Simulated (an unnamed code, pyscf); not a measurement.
cyclic C₄H₄ (SMILES C1=C2CC12) → :HC–CH=C=CH₂ [singlet], a double ring opening on the singlet surface: C–C, C–C broken, none formed. PySCF, gas phase, ωB97X-D3(BJ)/def2-SVP geometries. Wave-function energies: unnamed code, frozen core, RHF or UHF references. In kcal/mol, from the reactant's lowest minimum found.

```
level                   barrier  reaction energy
----------------------  -------  ---------------
M06-2X/def2-TZVP          41.03           +27.73
ωB97M-D3(BJ)/def2-TZVP    38.98           +23.06
CCSD(T)/cc-pV(D+d)Z       37.84           +26.65
CCSDT(Q)/cc-pV(D+d)Z      37.06           +26.44
CCSD(T)/cc-pV(T+d)Z       36.85           +26.42
CCSD(T)/cc-pV(Q+d)Z       36.90           +26.76
```

In cc-pV(D+d)Z, going from CCSD(T) to CCSDT(Q) shifts the barrier by -0.78 and the reaction energy by -0.21 kcal/mol. With HF in the quadruple-zeta basis and the correlation energy extrapolated as X⁻³ from X = 3, 4, CCSD(T) gives 37.00 and +26.98; adding the double-zeta shift gives ΔE‡ = 36.22 and ΔE = +26.76 kcal/mol, without core correlation, relativity or geometry relaxation at these levels. This saddle turned up in a search for another step; its sides and bond changes are read from the two ends of the descent. cyclic C₄H₄ (SMILES C1=C2CC12) lies 43.50 kcal/mol over its isomer HC≡C–CH=CH₂ (electronic energy, ωB97M-D3(BJ)/def2-TZVP). :HC–CH=C=CH₂ [singlet] lies 66.57 kcal/mol over its isomer HC≡C–CH=CH₂ (electronic energy, ωB97M-D3(BJ)/def2-TZVP). One saddle was located; it need not be the lowest between these sides. A restricted singlet here is unstable towards spin polarisation, as is usual where a triplet lies low; its energy is less safe.
